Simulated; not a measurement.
The Si1–H2 bond of H3Si (SMILES [SiH3]) is stretched (multiplicity 2, the rest rigid).
Geometry at rest (charge 0, multiplicity 2):
```xyz
4

Si    -0.00039     0.00004     0.08029
H     -0.57434     1.28816    -0.37811
H      1.40563    -0.14537    -0.36779
H     -0.82582    -1.14333    -0.37817
```

Frozen-core correlation.

Run with an electronic-structure code (Gaussian basis) for Hartree–Fock, density functionals and correlated methods.

FIC-MRCISD+Q on CASSCF(3,3)/cc-pV(T+d)Z, total energies (hartree):

```
R (Å)       CASSCF       MRCISD  weight c² of the reference
-----  -----------  -----------  --------------------------
1.483  -290.654584  -290.780395                     0.93467
2.595  -290.562195  -290.678530                     0.93240
4.745  -290.546672  -290.657039                     0.93706
```

### Question
Add the Davidson correction (E_MRCISD − E_CASSCF)(1 − c²)/c² and give the energies above the first point at the three levels.

### Answer

Corrections (hartree): -0.008793, -0.008435, -0.007413. Above the first point (kcal/mol):
- R = 2.595 Å: CASSCF 58.0, MRCISD 63.9, with the correction 64.1
- R = 4.745 Å: CASSCF 67.7, MRCISD 77.4, with the correction 78.3

The program is a code for electronic structure.
